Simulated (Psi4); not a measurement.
# SiPH4F (SMILES FP[SiH3]): BHLYP/def2-SVPD

What is the vertical singlet–triplet gap of SiPH4F at BHLYP/def2-SVPD? 

Program for the calculation: Psi4 1.11.

### 1 The system as given

SiPH4F has 7 atoms, charge 0, and is taken as a singlet. SMILES: `FP[SiH3]`. The coordinates come from a GFN2-xTB relaxation.

Bond lengths: F1–P2 1.645 Å, P2–Si3 2.261 Å, P2–H4 1.402 Å, Si3–H5 1.462 Å, Si3–H6 1.464 Å, Si3–H7 1.463 Å. Angles: F1–P2–Si3 97.0°, F1–P2–H4 93.3°, Si3–P2–H4 94.6°, P2–Si3–H5 105.2°, P2–Si3–H6 112.6°, P2–Si3–H7 107.2°, H5–Si3–H6 110.5°, H5–Si3–H7 111.3°, H6–Si3–H7 110.0°.

### 2 Energy and gradient at BHLYP/def2-SVPD

Input file job.inp:

```
memory 1600 mb

molecule molecule1 {
  0 1
  F
  P 1 r2
  Si 2 r3 1 a3
  H 2 r4 1 a4 3 d4
  H 3 r5 2 a5 4 d5
  H 3 r6 5 a6 2 d6
  H 3 r7 5 a7 6 d7

  r2 = 1.644512
  r3 = 2.261084
  a3 = 96.99879
  r4 = 1.401949
  a4 = 93.30253
  d4 = -95.07518
  r5 = 1.462217
  a5 = 105.16365
  d5 = -74.42142
  r6 = 1.463914
  a6 = 110.52449
  d6 = -121.74888
  r7 = 1.462589
  a7 = 111.28192
  d7 = -122.54579
  symmetry c1
  no_reorient
  no_com
}

set {
  basis def2-SVPD
  puream true
  e_convergence 1e-09
  d_convergence 1e-08
  scf_type pk
  dft_radial_points 99
  dft_spherical_points 590
}

energy_value, wavefunction = gradient('bhhlyp', return_wfn=True)
print_variables()
```

On the command line:

```sh
$ psi4 job.inp job.out -n 1
```

job.out:

```text
[...]
  Running in c1 symmetry.
[...]
  Nuclear repulsion =  153.777947279422250
[...]
  Multiplicity = 1
[...]
  Nalpha       = 21
  Nbeta        = 21
[...]
    Number of basis functions: 103
[...]
   @RKS iter   1:  -732.74244820883791   -4.47293e-01   3.14380e-03 ADIIS/DIIS
[...]
   @RKS iter  11:  -732.78672063909630   -3.41061e-13   2.89045e-09 DIIS
[...]
    Orbital Energies [Eh]
    ---------------------
    Doubly Occupied:
       1A    -78.218020     2A    -67.145837     3A    -25.309420
       4A     -6.967273     5A     -5.625203     6A     -5.034921
       7A     -5.030464     8A     -5.028063     9A     -3.892433
      10A     -3.891644    11A     -3.891444    12A     -1.328538
      13A     -0.744100    14A     -0.626265    15A     -0.561230
      16A     -0.539092    17A     -0.524430    18A     -0.433454
      19A     -0.429023    20A     -0.389246    21A     -0.313920
[...]
  @RKS Final Energy:  -732.78672063909630
   => Energetics <=
    Nuclear Repulsion Energy =            153.7779472794222499
    One-Electron Energy =               -1320.6147505029346121
    Two-Electron Energy =                 462.9116268653045267
    DFT Exchange-Correlation Energy =     -28.8615442808885128
    Empirical Dispersion Energy =           0.0000000000000000
    VV10 Nonlocal Energy =                  0.0000000000000000
    Total Energy =                       -732.7867206390964157
[...]
 Multipole Moments:
 ------------------------------------------------------------------------------------
     Multipole            Electronic (a.u.)      Nuclear  (a.u.)        Total (a.u.)
 ------------------------------------------------------------------------------------
 L = 1.  Multiply by 2.5417464519 to convert [e a0] to [Debye]
 Dipole X            :          1.0173941           -1.2297627           -0.2123686
 Dipole Y            :          5.4859235           -5.8685627           -0.3826392
 Dipole Z            :         -2.5767245            3.1526341            0.5759095
 Magnitude           :                                                    0.7233153
[...]
  -Total Gradient:
     Atom            X                  Y                   Z
    ------   -----------------  -----------------  -----------------
       1       -0.005223735496    -0.001365347483     0.005879959007
       2       -0.001537217854    -0.003548575351     0.003473103397
       3        0.000473465612    -0.002100589399     0.000981490998
       4        0.007211677548    -0.000531423086    -0.006595196415
       5        0.000607307827     0.002576224429    -0.007321460311
       6        0.004010602516     0.002090521298     0.003228982600
       7       -0.005541003281     0.002866261091     0.000352767789
[...]
```

It took 24 s on 1 thread of Intel Xeon Platinum 8375C at 2.90GHz (Ice Lake), shared host; peak memory 0.7 GiB.

### 3 The triplet: the energy at UBHLYP/def2-SVPD

Input file input.dat:

```
memory 1600 MB

molecule {
  0 3
  F     -0.372400    -1.711580     1.302680
  P     -0.059070    -1.441710    -0.288990
  Si     0.379470     0.769400    -0.112420
  H     -1.412400    -1.263380    -0.608610
  H      0.410150     1.264290    -1.488000
  H     -0.633570     1.482800     0.667230
  H      1.687820     0.900200     0.528110
  symmetry c1
  no_reorient
  no_com
}

set {
  reference            uks
  puream               true
  e_convergence        1e-09
  d_convergence        1e-08
  scf_type             pk
  dft_radial_points    99
  dft_spherical_points 590
  maxiter              200
}

energy_value, wavefunction = energy("bhhlyp/def2-SVPD", return_wfn=True)
print_variables()
```

On the command line:

```sh
$ psi4 input.dat output.dat -n 1
```

output.dat:

```text
[...]
  Running in c1 symmetry.
[...]
  Nuclear repulsion =  153.777950530200940
[...]
  Multiplicity = 3
[...]
  Nalpha       = 22
  Nbeta        = 20
[...]
    Number of basis functions: 103
[...]
   @UKS iter   1:  -732.57181244329388   -2.76655e-01   3.58973e-03 ADIIS/DIIS
[...]
   @UKS iter  15:  -732.63853654602769   -9.77707e-12   5.28695e-09 DIIS
[...]
   @S^2 Observed:                2.006707068E+00
[...]
    Orbital Energies [Eh]
    ---------------------
    Alpha Occupied:
       1A    -78.250309     2A    -67.166450     3A    -25.304141
       4A     -6.994634     5A     -5.643021     6A     -5.065218
       7A     -5.061386     8A     -5.056433     9A     -3.912262
      10A     -3.908843    11A     -3.908539    12A     -1.336077
      13A     -0.771800    14A     -0.639122    15A     -0.576312
      16A     -0.548702    17A     -0.537471    18A     -0.445194
      19A     -0.434528    20A     -0.405376    21A     -0.369353
      22A     -0.166928
    Alpha Virtual:
      23A      0.014278    24A      0.031193    25A      0.054966
[...]
  @UKS Final Energy:  -732.63853654602769
   => Energetics <=
    Nuclear Repulsion Energy =            153.7779505302009397
    One-Electron Energy =               -1320.0252019596932769
    Two-Electron Energy =                 462.4545226504101265
    DFT Exchange-Correlation Energy =     -28.8458077669454553
    Empirical Dispersion Energy =           0.0000000000000000
    VV10 Nonlocal Energy =                  0.0000000000000000
    Total Energy =                       -732.6385365460275807
[...]
 Multipole Moments:
 ------------------------------------------------------------------------------------
     Multipole            Electronic (a.u.)      Nuclear  (a.u.)        Total (a.u.)
 ------------------------------------------------------------------------------------
 L = 1.  Multiply by 2.5417464519 to convert [e a0] to [Debye]
 Dipole X            :         -2.0920476            2.1295891            0.0375415
 Dipole Y            :         45.5765111          -45.1160018            0.4605093
 Dipole Z            :         -9.7979772            9.2863409           -0.5116363
 Magnitude           :                                                    0.6893837
[...]
```

It took 35 s on 1 thread of Intel Xeon Platinum 8375C at 2.90GHz (Ice Lake), shared host; peak memory 0.7 GiB.

### 4 Outcome

At BHLYP/def2-SVPD:

```
                                        quantity          value
                           singlet: total energy  -732.78672 Eh
                          singlet: dipole moment         1.84 D
                            singlet: HOMO energy       -8.54 eV
                            singlet: LUMO energy       -0.12 eV
                          singlet: HOMO–LUMO gap        8.43 eV
               singlet: largest force on an atom     0.503 eV/Å
                           triplet: total energy  -732.63854 Eh
                          triplet: dipole moment         1.75 D
     triplet: HOMO energy (highest over α and β)       -4.54 eV
      triplet: LUMO energy (lowest over α and β)       -4.07 eV
                                   triplet: ⟨S²⟩          2.007
vertical energy of the triplet above the singlet       4.032 eV
```

In words: At this shape the triplet lies 4.03 eV (389 kJ/mol) above the singlet. The largest force (singlet) is 0.50 eV/Å: the shape isn't a stationary point for this species at this level.
